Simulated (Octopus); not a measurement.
# r2SCAN (scalar, in the pseudopotentials, pseudodojo_pbe potentials, pseudopotentials pseudodojo_pbe, grid spacing 0.15 angstrom) run of LiH (SMILES [LiH])

Aim: the vertical singlet–triplet gap of LiH at r2SCAN (scalar, in the pseudopotentials, pseudodojo_pbe potentials, pseudopotentials pseudodojo_pbe, grid spacing 0.15 angstrom), from 2 runs. 

The results are computed with Octopus 16.4.

14 further runs of the same task are left out: 7 that didn't finish, 7 set aside as unsound or not needed.

### 1 Starting point

The species is LiH (2 atoms), meant as a singlet with charge 0. SMILES: `[LiH]`. The bond length is the measured one.

Bond lengths: Li1–H2 1.596 Å.

### 2 Energy and forces at r2SCAN (scalar, in the pseudopotentials, pseudodojo_pbe potentials, pseudopotentials pseudodojo_pbe, grid spacing 0.15 angstrom)

Input file geometry.xyz:

```xyz
2

Li     0.000000     0.000000    -0.797850
H      0.000000     0.000000     0.797850
```

Command:

```bash
$ OMP_NUM_THREADS=1 octopus > gs.log
```

Log:

```text
Version                : 16.4
************************** Calculation Mode **************************
Input: [CalculationMode = gs]
Input: [SpinComponents = unpolarized]
******************************* Space ********************************
Octopus will run in 3 dimension(s).
Octopus will treat the system as periodic in 0 dimension(s).
Input: [AllElectronType = no]
Input: [PseudopotentialSet = pseudodojo_pbe]
Reading Coordinates from geometry.xyz
****************************** Species *******************************
  Species 'Li'
    type             : pseudopotential
    file format      : UPF2
    valence charge   : 3.0
    atomic number    :   3
    form on file     : kleinman-bylander
    lmax             : 1
    llocal           : -1
    projectors per l : 2
    total projectors : 4
    application form : kleinman-bylander
    orbitals         :  2
    bound orbitals   :  2
  Species 'H'
    type             : pseudopotential
    file format      : UPF2
    valence charge   : 1.0
    atomic number    :   1
    form on file     : kleinman-bylander
    lmax             : 1
    llocal           : -1
    projectors per l : 2
    total projectors : 4
    application form : kleinman-bylander
    orbitals         :  1
    bound orbitals   :  1
***************************** Symmetries *****************************
Symmetry elements : (Cinf) (sigma)
Symmetry group    : Cinfv
[... 20 lines left out ...]
** Warning:
[... 2 lines left out ...]
** Warning:
[... 45 lines left out ...]
** Warning:
[... 29 lines left out ...]
Converged eigenvectors: 0
#  State  Eigenvalue [eV]  Occupation    Error
[... 6 lines left out ...]
Converged eigenvectors: 0
#  State  Eigenvalue [eV]  Occupation    Error
[... 50 lines left out ...]
*********************** SCF CYCLE ITER #   39 ************************
 etot  = -2.11039792E+02 abs_ev   =  7.08E-05 rel_ev   =  6.24E-07
 ediff =        2.14E-06 abs_dens =  5.06E-06 rel_dens =  1.27E-06
*********************** SCF CYCLE ITER #   40 ************************
 etot  = -2.11039924E+02 abs_ev   =  1.44E-04 rel_ev   =  1.27E-06
 ediff =        4.85E-06 abs_dens =  1.40E-05 rel_dens =  3.49E-06
*********************** SCF CYCLE ITER #   41 ************************
 etot  = -2.11039916E+02 abs_ev   =  2.07E-05 rel_ev   =  1.83E-07
 ediff =        2.89E-07 abs_dens =  1.09E-06 rel_dens =  2.72E-07
*********************** SCF CYCLE ITER #   42 ************************
 etot  = -2.11039838E+02 abs_ev   =  1.13E-04 rel_ev   =  9.94E-07
 ediff =        2.88E-06 abs_dens =  5.93E-06 rel_dens =  1.48E-06
*********************** SCF CYCLE ITER #   43 ************************
 etot  = -2.11039648E+02 abs_ev   =  2.57E-04 rel_ev   =  2.27E-06
 ediff =        6.99E-06 abs_dens =  1.58E-05 rel_dens =  3.94E-06
*********************** SCF CYCLE ITER #   44 ************************
 etot  = -2.11039673E+02 abs_ev   =  4.82E-05 rel_ev   =  4.25E-07
 ediff =        9.16E-07 abs_dens =  1.56E-06 rel_dens =  3.90E-07
Converged eigenvectors: 0
#  State  Eigenvalue [eV]  Occupation    Error
      1      -52.198672    2.000000   ( 7.5E-07)
      2       -4.476058    2.000000   ( 1.8E-07)
                                                                     ^
*********************** SCF CYCLE ITER #   45 ************************
 etot  = -2.11039688E+02 abs_ev   =  2.10E-05 rel_ev   =  1.85E-07
 ediff =        5.53E-07 abs_dens =  1.20E-06 rel_dens =  2.99E-07
Converged eigenvectors: 0
#  State  Eigenvalue [eV]  Occupation    Error
      1      -52.198672    2.000000   ( 2.0E-07)
      2       -4.476068    2.000000   ( 9.3E-08)
                                                                     ^
Info: SCF converged in   45 iterations
** Warning:
**   Some of the states are not fully converged!
Info: Number of matrix-vector products:       1025
Octopus emitted 3 warnings.
Octopus used 1 experimental feature:
  Since you used one or more experimental features, results are likely
  wrong and should not  be considered as valid scientific data.  Check
  or contact the octopus developers for details.
```

It took 34 s on 1 thread of Arm Neoverse V2, shared host; peak memory 0.17 GiB.

### 3 The triplet at the same level

geometry.xyz is that of step 2.

Command:

```bash
$ OMP_NUM_THREADS=1 octopus > gs.log
```

Log:

```text
Version                : 16.4
************************** Calculation Mode **************************
Input: [CalculationMode = gs]
Input: [SpinComponents = polarized]
******************************* Space ********************************
Octopus will run in 3 dimension(s).
Octopus will treat the system as periodic in 0 dimension(s).
Input: [AllElectronType = no]
Input: [PseudopotentialSet = pseudodojo_pbe]
Reading Coordinates from geometry.xyz
****************************** Species *******************************
  Species 'Li'
    type             : pseudopotential
    file format      : UPF2
    valence charge   : 3.0
    atomic number    :   3
    form on file     : kleinman-bylander
    lmax             : 1
    llocal           : -1
    projectors per l : 2
    total projectors : 4
    application form : kleinman-bylander
    orbitals         :  2
    bound orbitals   :  2
  Species 'H'
    type             : pseudopotential
    file format      : UPF2
    valence charge   : 1.0
    atomic number    :   1
    form on file     : kleinman-bylander
    lmax             : 1
    llocal           : -1
    projectors per l : 2
    total projectors : 4
    application form : kleinman-bylander
    orbitals         :  1
    bound orbitals   :  1
***************************** Symmetries *****************************
Symmetry elements : (Cinf) (sigma)
Symmetry group    : Cinfv
[... 19 lines left out ...]
** Warning:
[... 2 lines left out ...]
** Warning:
[... 45 lines left out ...]
** Warning:
[... 39 lines left out ...]
Converged eigenvectors: 0
#  State  Spin  Eigenvalue [eV]  Occupation    Error
[... 16 lines left out ...]
Converged eigenvectors: 0
#  State  Spin  Eigenvalue [eV]  Occupation    Error
[... 78 lines left out ...]
Converged eigenvectors: 0
#  State  Spin  Eigenvalue [eV]  Occupation    Error
      1    up      -52.923616    1.000000   ( 1.2E-06)
      1    dn      -52.748864    1.000000   ( 1.3E-06)
      2    up      -11.190006    1.000000   ( 4.2E-07)
      3    up       -2.417452    1.000000   ( 7.8E-07)
      2    dn       -0.313433    0.000000   ( 2.5E-06)
      3    dn        1.348810    0.000000   ( 3.3E-05)
                                                                ^
Total Magnetic Moment:
 mz =   2.000000
Local Magnetic Moments (sphere radius [A] =   0.798):
 Ion                    mz
   1        Li       0.056886
   2         H       0.618303
*********************** SCF CYCLE ITER #   67 ************************
 etot  = -2.07822449E+02 abs_ev   =  2.45E-06 rel_ev   =  2.06E-08
 ediff =        4.63E-09 abs_dens =  2.66E-06 rel_dens =  6.64E-07
Converged eigenvectors: 0
#  State  Spin  Eigenvalue [eV]  Occupation    Error
      1    up      -52.923617    1.000000   ( 1.1E-06)
      1    dn      -52.748865    1.000000   ( 4.5E-07)
      2    up      -11.190006    1.000000   ( 3.2E-07)
      3    up       -2.417453    1.000000   ( 6.5E-07)
      2    dn       -0.313425    0.000000   ( 1.6E-06)
      3    dn        1.348811    0.000000   ( 2.8E-05)
                                                                ^
Total Magnetic Moment:
 mz =   2.000000
Local Magnetic Moments (sphere radius [A] =   0.798):
 Ion                    mz
   1        Li       0.056886
   2         H       0.618303
Info: SCF converged in   67 iterations
** Warning:
**   Some of the states are not fully converged!
Info: Number of matrix-vector products:       5911
Octopus emitted 3 warnings.
Octopus used 1 experimental feature:
  Since you used one or more experimental features, results are likely
  wrong and should not  be considered as valid scientific data.  Check
  or contact the octopus developers for details.
```

Wall time 2.7 min (1 thread of Arm Neoverse V2, shared host); peak memory 0.24 GiB.

### 4 Outcome

Level: r2SCAN (scalar, in the pseudopotentials, pseudodojo_pbe potentials, pseudopotentials pseudodojo_pbe, grid spacing 0.15 angstrom).

| quantity | value |
| --- | --- |
| singlet: total energy | -7.75557 Eh |
| singlet: dipole moment | 5.86 D |
| singlet: HOMO energy | -4.48 eV |
| triplet: total energy | -7.63733 Eh |
| triplet: dipole moment | 3.86 D |
| triplet: HOMO energy (highest over α and β) | -2.42 eV |
| triplet: largest force on an atom | 1.554 eV/Å |
| vertical energy of the triplet above the singlet | 3.217 eV |

At this shape the triplet lies 3.22 eV (310 kJ/mol) above the singlet.
